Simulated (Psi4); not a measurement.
**revPBE/def2-SVPD run of BNH4S (SMILES NBS)**

Aim: the vertical electron affinity of BNH4S at revPBE/def2-SVPD, from 2 runs. 

The calculation is run with Psi4 1.11.

2 further runs of the same task are left out: 2 set aside as unsound or not needed.

## Step 1: The molecule

The species is BNH4S (7 atoms), meant as a singlet with charge 0. As SMILES, `NBS`. Geometry: relaxed at PBE0-D4/def2-TZVP. This is one conformer, not always the lowest.

Bond lengths: N1–B2 1.391 Å, B2–S3 1.816 Å, N1–H4 1.006 Å, N1–H5 1.004 Å, B2–H6 1.194 Å, S3–H7 1.339 Å. Angles: N1–B2–S3 120.0°, N1–B2–H6 119.9°, S3–B2–H6 120.1°, B2–N1–H4 124.2°, B2–N1–H5 121.9°, B2–S3–H7 96.3°, H4–N1–H5 113.8°.

## Step 2: A single-point energy at revPBE/def2-SVPD

calc.in reads:

```
memory 1600 mb

molecule {
  0 1
  N     -0.919200     0.393200    -0.612100
  B      0.157000     0.144300     0.234100
  S      1.088800    -1.407600     0.086000
  H     -1.235600    -0.240300    -1.326500
  H     -1.454400     1.241200    -0.555600
  H      0.466100     0.952200     1.056600
  H      1.958600    -1.151000     1.071800
  units angstrom
  symmetry c1
}

set basis def2-SVPD
set puream true
set e_convergence 1e-09
set d_convergence 1e-08
set scf_type pk
set dft_radial_points 99
set dft_spherical_points 590

E, wfn = energy("revpbe", return_wfn=True)
oeprop(wfn, "MAYER_INDICES", "WIBERG_LOWDIN_INDICES", "DIPOLE", title="REVPBE")
print_variables()
```

Started as:

```console
$ psi4 -i calc.in -o calc.out -n 1
```

calc.out:

```text
[...]
  Running in c1 symmetry.
[...]
  Nuclear repulsion =   89.580008286477721
[...]
  Multiplicity = 1
[...]
  Nalpha       = 16
  Nbeta        = 16
[...]
    Number of basis functions: 99
[...]
   @RKS iter   1:  -479.64869893445649   -2.73931e-02   8.47612e-03 ADIIS/DIIS
[...]
   @RKS iter  12:  -480.00135085992855   -1.47793e-12   3.04430e-09 DIIS
[...]
    Orbital Energies [Eh]
    ---------------------
    Doubly Occupied:
       1A    -88.048532     2A    -14.016051     3A     -7.677401
       4A     -6.534940     5A     -5.699368     6A     -5.694669
       7A     -5.691178     8A     -0.794994     9A     -0.664573
      10A     -0.475381    11A     -0.473232    12A     -0.363757
      13A     -0.354912    14A     -0.284841    15A     -0.273039
      16A     -0.220797
[...]
  @RKS Final Energy:  -480.00135085992855
   => Energetics <=
    Nuclear Repulsion Energy =             89.5800082864777210
    One-Electron Energy =                -837.4256396320006388
    Two-Electron Energy =                 305.8875557161468350
    DFT Exchange-Correlation Energy =     -38.0432752305525028
    Empirical Dispersion Energy =           0.0000000000000000
    VV10 Nonlocal Energy =                  0.0000000000000000
    Total Energy =                       -480.0013508599285501
[...]
 Multipole Moments:
 ------------------------------------------------------------------------------------
     Multipole            Electronic (a.u.)      Nuclear  (a.u.)        Total (a.u.)
 ------------------------------------------------------------------------------------
 L = 1.  Multiply by 2.5417464519 to convert [e a0] to [Debye]
 Dipole X            :          0.9500936           -1.4484414           -0.4983478
 Dipole Y            :         -1.8745005            2.2905783            0.4160778
 Dipole Z            :         -0.3436254            0.1501570           -0.1934684
 Magnitude           :                                                    0.6774225
[...]
```

Run time: 18 s. Hardware: 1 thread of Intel Xeon Platinum 8488C (Sapphire Rapids), shared host; peak memory 0.76 GiB.

## Step 3: The doublet anion: energy and forces at U-revPBE/def2-SVPD

bh4ns.py reads:

```python
import psi4

psi4.set_memory('1600 MB')
psi4.set_num_threads(1)
psi4.set_output_file('run.log', False)

geom = psi4.geometry("""
-1 2
N     -1.73703625     0.74304031    -1.15670136
B      0.29668700     0.27268748     0.44238489
S      2.05753380    -2.65997849     0.16251645
H     -2.33494560    -0.45410119    -2.50672170
H     -2.74841768     2.34552807    -1.04993183
H      0.88080135     1.79939722     1.99668462
H      3.70121759    -2.17507477     2.02540846
units bohr
symmetry c1
no_reorient
no_com
""")

psi4.set_options({
    'basis': 'def2-SVPD',
    'reference': 'uks',
    'puream': True,
    'e_convergence': 1e-09,
    'd_convergence': 1e-08,
    'scf_type': 'pk',
    'dft_radial_points': 99,
    'dft_spherical_points': 590,
    'maxiter': 200,
})

e, wfn = psi4.gradient('revpbe', return_wfn=True)
psi4.oeprop(wfn, 'MULLIKEN_CHARGES', 'LOWDIN_CHARGES', 'QUADRUPOLE', title='REVPBE')
print('gradient / Eh bohr^-1')
print(e.np.round(6))
print(f'energy = {wfn.energy():.10f} Eh')
for k, v in sorted(psi4.core.scalar_variables().items()):
    print(f'{k:45s} {v:18.10f}')
```

Started as:

```console
$ python bh4ns.py
```

run.log:

```text
[...]
  Running in c1 symmetry.
[...]
  Nuclear repulsion =   89.580008385066506
[...]
  Multiplicity = 2
[...]
  Nalpha       = 17
  Nbeta        = 16
[...]
    Number of basis functions: 99
[...]
   @UKS iter   1:  -479.30305144257835    3.18255e-01   1.04322e-02 DIIS/ADIIS
[...]
   @UKS iter  19:  -479.95951651935297   -2.21689e-12   2.14493e-09 DIIS
[...]
   @S^2 Observed:                7.503506118E-01
[...]
  @UKS Final Energy:  -479.95951651935297
   => Energetics <=
    Nuclear Repulsion Energy =             89.5800083850665061
    One-Electron Energy =                -842.4640768724839290
    Two-Electron Energy =                 311.0843151412594239
    DFT Exchange-Correlation Energy =     -38.1597631731950173
    Empirical Dispersion Energy =           0.0000000000000000
    VV10 Nonlocal Energy =                  0.0000000000000000
    Total Energy =                       -479.9595165193529738
[...]
  -Total Gradient:
     Atom            X                  Y                   Z
    ------   -----------------  -----------------  -----------------
       1       -0.004081093391     0.006072793832     0.000169531958
       2        0.000173515159    -0.000899567881    -0.000423743020
       3        0.011421016673     0.011448113412     0.018266880123
       4        0.003615579389     0.008149676441     0.008764477088
       5        0.011399026014    -0.019516069082    -0.002161000565
       6       -0.002777005564    -0.000629803856    -0.003025041693
       7       -0.019753368103    -0.004619428474    -0.021589525704
[...]
 Multipole Moments:
 ------------------------------------------------------------------------------------
     Multipole            Electronic (a.u.)      Nuclear  (a.u.)        Total (a.u.)
 ------------------------------------------------------------------------------------
 L = 1.  Multiply by 2.5417464519 to convert [e a0] to [Debye]
 Dipole X            :        -22.4311923           21.7433777           -0.6878146
 Dipole Y            :         34.4957950          -34.4791869            0.0166081
 Dipole Z            :          2.2003290           -2.8192823           -0.6189534
 Magnitude           :                                                    0.9254556
 L = 2.  Multiply by 1.3450342976 to convert [e a0^2] to [Debye ang]
 Quadrupole XX       :       -151.2206049          116.7768992          -34.4437057
 Quadrupole XY       :        112.4227156         -108.0499347            4.3727810
[...]
  Mulliken Charges: (a.u.)
   Center  Symbol    Alpha    Beta     Spin     Total
       1     N     2.16640  3.47043 -1.30404  1.36317
       2     B     5.39337  2.60478  2.78858 -2.99815
       3     S     7.22531  8.32691 -1.10160  0.44778
       4     H     0.62359  0.49723  0.12636 -0.12082
       5     H     0.75623  0.48357  0.27266 -0.23981
       6     H     0.47140  0.27393  0.19747  0.25467
       7     H     0.36370  0.34314  0.02056  0.29316
   Total alpha = 17.00000, Total beta = 16.00000, Total charge = -1.00000
  Lowdin Charges: (a.u.)
[...]
```

Standard output:

```text
gradient / Eh bohr^-1
[[-0.004081  0.006073  0.00017 ]
 [ 0.000174 -0.0009   -0.000424]
 [ 0.011421  0.011448  0.018267]
 [ 0.003616  0.00815   0.008764]
 [ 0.011399 -0.019516 -0.002161]
 [-0.002777 -0.00063  -0.003025]
 [-0.019753 -0.004619 -0.02159 ]]
energy = -479.9595165194 Eh
CURRENT ENERGY                                   -479.9595165194
CURRENT REFERENCE ENERGY                         -479.9595165194
DD SOLVATION ENERGY                                 0.0000000000
DFT FUNCTIONAL TOTAL ENERGY                      -479.9595165194
DFT TOTAL ENERGY                                 -479.9595165194
DFT VV10 ENERGY                                     0.0000000000
DFT XC ENERGY                                     -38.1597631732
GRID ELECTRONS ALPHA                               16.9999989887
GRID ELECTRONS BETA                                16.0000001387
GRID ELECTRONS TOTAL                               32.9999991274
NUCLEAR REPULSION ENERGY                           89.5800083851
ONE-ELECTRON ENERGY                              -842.4640768725
PCM POLARIZATION ENERGY                             0.0000000000
PE ENERGY                                           0.0000000000
SCF ITERATION ENERGY                             -479.9595165194
SCF ITERATIONS                                     19.0000000000
SCF TOTAL ENERGY                                 -479.9595165194
TWO-ELECTRON ENERGY                               311.0843151413
XC GRID RADIAL POINTS                              99.0000000000
XC GRID SPHERICAL POINTS                          590.0000000000
XC GRID TOTAL POINTS                           392164.0000000000
```

It took 44 s on 1 thread of Intel Xeon Platinum 8488C (Sapphire Rapids), shared host; peak memory 0.76 GiB.

## Step 4: Outcome

At revPBE/def2-SVPD:

| quantity | value |
| --- | --- |
| singlet BNH4S: total energy | -480.00135 Eh |
| singlet BNH4S: dipole moment | 1.72 D |
| singlet BNH4S: HOMO energy | -6.01 eV |
| singlet BNH4S: LUMO energy | -0.58 eV |
| singlet BNH4S: HOMO–LUMO gap | 5.42 eV |
| doublet anion: total energy | -479.95952 Eh |
| doublet anion: HOMO energy (highest over α and β) | 2.64 eV |
| doublet anion: LUMO energy (lowest over α and β) | 3.05 eV |
| doublet anion: ⟨S²⟩ | 0.750 |
| doublet anion: largest force on an atom | 1.523 eV/Å |
| vertical electron affinity (to the doublet anion) | -1.138 eV |

What this shows: The anion lies 1.14 eV (110 kJ/mol) above the neutral: the electron isn't bound at this level, and such a value depends on the basis. The HOMO (doublet anion) lies at positive energy, 2.64 eV, as semi-local functionals often give for anions; only total energies tell whether the electron is bound.
